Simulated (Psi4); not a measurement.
# C3HCl (SMILES C#C[C]Cl): UCAM-B3LYP/6-311+G(d,p), part 2 of 2

Psi4 1.11. Earlier steps stand in the parts before.

### Step 3. The distorted shape at the same level

Input file c3hcl.xyz:

```xyz
5
C3HCl
C      1.058264     0.517194     0.268449
C     -0.033136    -0.038246     0.010219
C     -1.084556    -0.762166    -0.086321
Cl    -2.548266    -1.194706    -0.644351
H      2.076540     1.148590     0.389080
```

Input file job.py:

```python
import psi4

psi4.set_memory(1600000000)
psi4.set_num_threads(1)
psi4.core.set_output_file('c3hcl.out', False)

with open('c3hcl.xyz') as f:
    atoms = ''.join(f.readlines()[2:])
geom = psi4.geometry('0 3\n' + atoms + 'symmetry c1')

options = {'basis': '6-311+G**', 'reference': 'uks', 'puream': True, 'e_convergence': 1e-09, 'd_convergence': 1e-08, 'scf_type': 'pk', 'dft_radial_points': 99, 'dft_spherical_points': 590, 'maxiter': 200}
psi4.set_options(options)

result = psi4.gradient("cam-b3lyp")
print('gradient / Eh bohr^-1')
print(result.np.round(6))
```

The run is started by

```console
$ python job.py
```

c3hcl.out:

```text
gradient() will perform analytic gradient computation.

   => Loading Basis Set <=

    Name: 6-311+G**
    Role: ORBITAL
    Keyword: BASIS

         ---------------------------------------------------------
                                   SCF
                              UKS Reference
                        1 Threads,   1525 MiB Core
         ---------------------------------------------------------

  ==> Geometry <==

    Molecular point group: c1
    Full point group: C1

    Geometry (in Angstrom), charge = 0, multiplicity = 3:

       Center              X                  Y                   Z               Mass
    ------------   -----------------  -----------------  -----------------  -----------------
         C            2.277135002972     1.128760659596     0.543981676150    12.000000000000
         C            1.185735002972     0.573320659596     0.285751676150    12.000000000000
         C            0.134315002972    -0.150599340404     0.189211676150    12.000000000000
         CL          -1.329394997028    -0.583139340404    -0.368818323850    34.968852682000
         H            3.295411002972     1.760156659596     0.664612676150     1.007825032230

  Running in c1 symmetry.

  Rotational constants: A =     16.49078  B =      0.08613  C =      0.08569 [cm^-1]
  Rotational constants: A = 494381.10058  B =   2582.19100  C =   2568.79082 [MHz]
  Nuclear repulsion =  109.515984076050017

  Charge       = 0
  Multiplicity = 3
  Electrons    = 36
  Nalpha       = 19
  Nbeta        = 17

  ==> Algorithm <==

  SCF Algorithm Type is PK.
  DIIS enabled.
  MOM disabled.
  Fractional occupation disabled.
  Guess Type is SAD.
  Energy threshold   = 1.00e-09
  Density threshold  = 1.00e-08
  Integral threshold = 1.00e-12

  ==> Primary Basis <==

  Basis Set: 6-311+G**
    Blend: 6-311+G**
    Number of shells: 48
    Number of basis functions: 102
    Number of Cartesian functions: 106
    Spherical Harmonics?: true
    Max angular momentum: 2

  ==> DFT Potential <==

   => LibXC <=

    Version 7.1.2

   => Composite Functional: CAM-B3LYP <=

    CAM-B3LYP Hyb-GGA Exchange-Correlation Functional

    Deriv               =              1
    GGA                 =           TRUE
    Meta                =          FALSE

    Exchange Hybrid     =           TRUE
    MP2 Hybrid          =          FALSE

   => Exchange Functionals <=

    0.3500         Becke 88 [omega = 0.3300]
    0.4600   Short-range recipe for B88 functional - erf [omega = 0.3300]

   => Exact (HF) Exchange <=

    0.4600            HF,LR [omega = 0.3300]
    0.1900               HF

   => Correlation Functionals <=

    0.1900   Vosko, Wilk & Nusair (VWN5)
    0.8100   Lee, Yang & Parr

   => LibXC Density Thresholds  <==

    XC_HYB_GGA_XC_CAM_B3LYP:  1.00E-14

   => Molecular Quadrature <=

    Radial Scheme          =       TREUTLER
    Pruning Scheme         =           NONE
    Nuclear Scheme         =       TREUTLER

    Blocking Scheme        =         OCTREE
    BS radius alpha        =              1
    Pruning alpha          =              1
    Radial Points          =             99
    Spherical Points       =            590
    Total Points           =         282586
    Total Blocks           =           2167
    Max Points             =            256
    Max Functions          =             99
    Weights Tolerance      =       1.00E-15

  ==> Integral Setup <==

  Using in-core PK algorithm.
   Calculation information:
      Number of atoms:                   5
      Number of AO shells:              48
      Number of primitives:             89
      Number of atomic orbitals:       106
      Number of basis functions:       102

      Integral cutoff                 1.00e-12
      Number of threads:                 1

  Performing in-core PK
  Using 41398893 doubles for integral storage.
  We computed 583777 shell quartets total.
  Whereas there are 692076 unique shell quartets.

  Computing range-separated integrals for PK
  We computed 583777 wK shell quartets total.
  Whereas there are 692076 wK unique shell quartets.

  ==> DiskJK: Disk-Based J/K Matrices <==

    J tasked:                  Yes
    K tasked:                  Yes
    wK tasked:                 Yes
    Omega:               3.300E-01
    Memory [MiB]:              825
    Schwarz Cutoff:          1E-12

  Cached 33.4% of DFT collocation blocks in 0.211 [GiB].

  Minimum eigenvalue in the overlap matrix is 3.6200001453E-06.
  Reciprocal condition number of the overlap matrix is 5.1661172121E-07.
    Using symmetric orthogonalization.

  ==> Pre-Iterations <==

  SCF Guess: Superposition of Atomic Densities via on-the-fly atomic UHF (no occupation information).

   -------------------------
    Irrep   Nso     Nmo
   -------------------------
     A        102     102
   -------------------------
    Total     102     102
   -------------------------

  ==> Iterations <==

                        Total Energy        Delta E     RMS |[F,P]|

   @UKS iter SAD:  -574.31479994846927   -5.74315e+02   0.00000e+00
   @UKS iter   1:  -574.55482202691633   -2.40022e-01   7.47946e-03 ADIIS/DIIS
   @UKS iter   2:  -574.35287330395579    2.01949e-01   9.25581e-03 ADIIS/DIIS
   @UKS iter   3:  -574.88363045674225   -5.30757e-01   1.78127e-03 ADIIS/DIIS
   @UKS iter   4:  -574.89393991242116   -1.03095e-02   1.35389e-03 ADIIS/DIIS
   @UKS iter   5:  -574.90498737306655   -1.10475e-02   3.12459e-04 ADIIS/DIIS
   @UKS iter   6:  -574.90601152151203   -1.02415e-03   1.42068e-04 ADIIS/DIIS
   @UKS iter   7:  -574.90636779987699   -3.56278e-04   6.92544e-05 DIIS
   @UKS iter   8:  -574.90642319996198   -5.54001e-05   1.41161e-05 DIIS
   @UKS iter   9:  -574.90642602321066   -2.82325e-06   4.91566e-06 DIIS
   @UKS iter  10:  -574.90642639787472   -3.74664e-07   1.59028e-06 DIIS
   @UKS iter  11:  -574.90642646622211   -6.83474e-08   5.95867e-07 DIIS
   @UKS iter  12:  -574.90642648037476   -1.41526e-08   2.52879e-07 DIIS
   @UKS iter  13:  -574.90642648329026   -2.91550e-09   1.22112e-07 DIIS
   @UKS iter  14:  -574.90642648361529   -3.25031e-10   5.26745e-08 DIIS
   @UKS iter  15:  -574.90642648365952   -4.42242e-11   1.01285e-08 DIIS
   @UKS iter  16:  -574.90642648366088   -1.36424e-12   4.93517e-09 DIIS
  Energy and wave function converged.

  ==> Post-Iterations <==

   Electrons on quadrature grid:
      Nalpha   =   18.9999999729 ; deviation = -2.706e-08
      Nbeta    =   16.9999999737 ; deviation = -2.632e-08
      Ntotal   =   35.9999999466 ; deviation = -5.338e-08

   @Spin Contamination Metric:   8.080970024E-02
   @S^2 Expected:                2.000000000E+00
   @S^2 Observed:                2.080809700E+00
   @S   Expected:                1.000000000E+00
   @S   Observed:                1.000000000E+00

    Orbital Energies [Eh]
    ---------------------

    Alpha Occupied:

       1A   -101.677963     2A    -10.328052     3A    -10.293550
       4A    -10.275189     5A     -9.593634     6A     -7.359223
       7A     -7.349785     8A     -7.349749     9A     -1.014542
      10A     -0.884564    11A     -0.779135    12A     -0.609574
      13A     -0.572582    14A     -0.496109    15A     -0.495811
      16A     -0.408164    17A     -0.406250    18A     -0.284141
      19A     -0.273154

    Alpha Virtual:

      20A      0.020792    21A      0.033032    22A      0.066577
      23A      0.067468    24A      0.077383    25A      0.082887
      26A      0.090818    27A      0.099763    28A      0.116427
      29A      0.127450    30A      0.139902    31A      0.145520
      32A      0.152617    33A      0.162152    34A      0.182413
      35A      0.183585    36A      0.200266    37A      0.213661
      38A      0.245621    39A      0.284863    40A      0.378012
      41A      0.422718    42A      0.468865    43A      0.486797
      44A      0.529131    45A      0.538878    46A      0.565560
      47A      0.566009    48A      0.618451    49A      0.656895
      50A      0.696586    51A      0.702357    52A      0.734348
      53A      0.767330    54A      0.818809    55A      0.877138
      56A      0.881694    57A      0.884180    58A      0.910278
      59A      0.973652    60A      1.046723    61A      1.119329
      62A      1.143163    63A      1.188296    64A      1.209958
      65A      1.241700    66A      1.292956    67A      1.365815
      68A      1.379418    69A      1.448590    70A      1.529711
      71A      1.587388    72A      1.677021    73A      1.682801
      74A      1.861220    75A      1.920793    76A      1.925213
      77A      2.259754    78A      2.286151    79A      2.365729
      80A      2.489823    81A      2.520248    82A      2.572031
      83A      2.713629    84A      2.728262    85A      2.730943
      86A      2.791977    87A      2.980467    88A      2.989604
      89A      3.013638    90A      3.019174    91A      3.068782
      92A      3.345036    93A      3.485779    94A      3.820476
      95A      9.843956    96A     23.292760    97A     24.025323
      98A     25.057663    99A     25.852998   100A     25.886130
     101A     26.472906   102A    215.759178

    Beta Occupied:

       1A   -101.676786     2A    -10.307044     3A    -10.282852
       4A    -10.275934     5A     -9.592461     6A     -7.358982
       7A     -7.347331     8A     -7.347327     9A     -0.999069
      10A     -0.869567    11A     -0.733466    12A     -0.591300
      13A     -0.559492    14A     -0.463849    15A     -0.463208
      16A     -0.374933    17A     -0.374526

    Beta Virtual:

      18A     -0.052147    19A     -0.044167    20A      0.027498
      21A      0.036615    22A      0.067831    23A      0.075503
      24A      0.077072    25A      0.088149    26A      0.095852
      27A      0.102985    28A      0.128217    29A      0.134234
      30A      0.151904    31A      0.154491    32A      0.162963
      33A      0.170699    34A      0.200026    35A      0.201100
      36A      0.202478    37A      0.215385    38A      0.246388
      39A      0.287543    40A      0.385949    41A      0.431497
      42A      0.472152    43A      0.488857    44A      0.538487
      45A      0.550585    46A      0.592728    47A      0.593027
      48A      0.654541    49A      0.669894    50A      0.700255
      51A      0.716443    52A      0.750825    53A      0.779119
      54A      0.827532    55A      0.889653    56A      0.893412
      57A      0.898075    58A      0.915980    59A      0.988927
      60A      1.065341    61A      1.140220    62A      1.168047
      63A      1.197434    64A      1.225327    65A      1.263664
      66A      1.311463    67A      1.427536    68A      1.433666
      69A      1.465446    70A      1.548751    71A      1.602900
      72A      1.704100    73A      1.709379    74A      1.869030
      75A      1.945317    76A      1.948879    77A      2.276578
      78A      2.294757    79A      2.381417    80A      2.494761
      81A      2.548287    82A      2.586200    83A      2.716294
      84A      2.758685    85A      2.765200    86A      2.818299
      87A      2.989293    88A      2.994120    89A      3.031329
      90A      3.053529    91A      3.092923    92A      3.361522
      93A      3.495518    94A      3.834929    95A      9.846501
      96A     23.303626    97A     24.046560    98A     25.061594
      99A     25.856209   100A     25.889438   101A     26.473576
     102A    215.760289

    Final Occupation by Irrep:
              A
    DOCC [    17 ]
    SOCC [     2 ]
    NA   [    19 ]
    NB   [    17 ]

  @UKS Final Energy:  -574.90642648366088

   => Energetics <=

    Nuclear Repulsion Energy =            109.5159840760500174
    One-Electron Energy =               -1005.5915717531090650
    Two-Electron Energy =                 354.8008268775526517
    DFT Exchange-Correlation Energy =     -33.6316656841544983
    Empirical Dispersion Energy =           0.0000000000000000
    VV10 Nonlocal Energy =                  0.0000000000000000
    Total Energy =                       -574.9064264836608800

  UHF NO Occupations:
  HONO-2 :   17  A 1.9801544
  HONO-1 :   18  A 1.0000000
  HONO-0 :   19  A 1.0000000
  LUNO+0 :   20  A 0.0198456
  LUNO+1 :   21  A 0.0166035
  LUNO+2 :   22  A 0.0018489
  LUNO+3 :   23  A 0.0012396

Computation Completed

Properties will be evaluated at   0.000000,   0.000000,   0.000000 [a0]

Properties computed using the SCF density matrix

 Multipole Moments:

 ------------------------------------------------------------------------------------
     Multipole            Electronic (a.u.)      Nuclear  (a.u.)        Total (a.u.)
 ------------------------------------------------------------------------------------

 L = 1.  Multiply by 2.5417464519 to convert [e a0] to [Debye]
 Dipole X            :         -4.1369072            4.3063194            0.1694123
 Dipole Y            :         -1.9622995            2.1839182            0.2216188
 Dipole Z            :         -1.0342632            0.9606826           -0.0735806
 Magnitude           :                                                    0.2884952

 ------------------------------------------------------------------------------------

	total time  =         22 seconds =       0.37 minutes

         ------------------------------------------------------------
                                   SCF GRAD
         ------------------------------------------------------------

  ==> Geometry <==

    Molecular point group: c1
    Full point group: C1

    Geometry (in Angstrom), charge = 0, multiplicity = 3:

       Center              X                  Y                   Z               Mass
    ------------   -----------------  -----------------  -----------------  -----------------
         C            2.277135002972     1.128760659596     0.543981676150    12.000000000000
         C            1.185735002972     0.573320659596     0.285751676150    12.000000000000
         C            0.134315002972    -0.150599340404     0.189211676150    12.000000000000
         CL          -1.329394997028    -0.583139340404    -0.368818323850    34.968852682000
         H            3.295411002972     1.760156659596     0.664612676150     1.007825032230

  Nuclear repulsion =  109.515984076050017

  ==> Basis Set <==

  Basis Set: 6-311+G**
    Blend: 6-311+G**
    Number of shells: 48
    Number of basis functions: 102
    Number of Cartesian functions: 106
    Spherical Harmonics?: true
    Max angular momentum: 2

  ==> DirectJKGrad: Integral-Direct SCF Gradients <==

    Gradient:                    1
    J tasked:                  Yes
    K tasked:                  Yes
    wK tasked:                 Yes
    Omega:               3.300E-01
    Integrals threads:           1
    Schwarz Cutoff:          1E-12

  ==> DFT Potential <==

   => LibXC <=

    Version 7.1.2

   => Composite Functional: CAM-B3LYP <=

    CAM-B3LYP Hyb-GGA Exchange-Correlation Functional

    Deriv               =              1
    GGA                 =           TRUE
    Meta                =          FALSE

    Exchange Hybrid     =           TRUE
    MP2 Hybrid          =          FALSE

   => Exchange Functionals <=

    0.3500         Becke 88 [omega = 0.3300]
    0.4600   Short-range recipe for B88 functional - erf [omega = 0.3300]

   => Exact (HF) Exchange <=

    0.4600            HF,LR [omega = 0.3300]
    0.1900               HF

   => Correlation Functionals <=

    0.1900   Vosko, Wilk & Nusair (VWN5)
    0.8100   Lee, Yang & Parr

   => LibXC Density Thresholds  <==

    XC_HYB_GGA_XC_CAM_B3LYP:  1.00E-14

   => Molecular Quadrature <=

    Radial Scheme          =       TREUTLER
    Pruning Scheme         =           NONE
    Nuclear Scheme         =       TREUTLER

    Blocking Scheme        =         OCTREE
    BS radius alpha        =              1
    Pruning alpha          =              1
    Radial Points          =             99
    Spherical Points       =            590
    Total Points           =         282586
    Total Blocks           =           2167
    Max Points             =            256
    Max Functions          =             99
    Weights Tolerance      =       1.00E-15

  -Total Gradient:
     Atom            X                  Y                   Z
    ------   -----------------  -----------------  -----------------
       1       -0.065894849393    -0.043268798564    -0.006051592301
       2       -0.005066733750    -0.001429266984    -0.002302261650
       3       -0.003546137208     0.003603522257    -0.004543946873
       4        0.010641659218     0.001345452272     0.005368484216
       5        0.063866258050     0.039748412044     0.007529914528

	total time  =          5 seconds =       0.08 minutes
```

The script printed:

```text
gradient / Eh bohr^-1
[[-0.065895 -0.043269 -0.006052]
 [-0.005067 -0.001429 -0.002302]
 [-0.003546  0.003604 -0.004544]
 [ 0.010642  0.001345  0.005368]
 [ 0.063866  0.039748  0.00753 ]]
```

Run time: 28 s. Hardware: 1 thread of Intel Xeon 6975P-C (Granite Rapids), shared host; peak memory 0.74 GiB.

### Step 4. What came out

This closing draws on all 2 parts.

Level: UCAM-B3LYP/6-311+G**.

| quantity | value |
| --- | --- |
| first shape: total energy | -574.91764 Eh |
| first shape: dipole moment | 0.56 D |
| first shape: HOMO energy (highest over α and β) | -7.47 eV |
| first shape: LUMO energy (lowest over α and β) | -1.47 eV |
| first shape: ⟨S²⟩ | 2.079 |
| first shape: largest force on an atom | 0.687 eV/Å |
| distorted shape: total energy | -574.90643 Eh |
| distorted shape: dipole moment | 0.73 D |
| distorted shape: HOMO energy (highest over α and β) | -7.43 eV |
| distorted shape: LUMO energy (lowest over α and β) | -1.42 eV |
| distorted shape: ⟨S²⟩ | 2.081 |
| distorted shape: largest force on an atom | 4.066 eV/Å |
| energy change with the C1–H5 bond stretched from 1.047 to 1.204 Å | 0.305 eV |

What this shows: With the C1–H5 bond stretched from 1.047 to 1.204 Å the energy rises by 0.31 eV (29.4 kJ/mol). The first shape isn't relaxed at this level, so the change isn't measured from a minimum. The largest force (first shape) is 0.69 eV/Å: the shape isn't a stationary point for this species at this level.
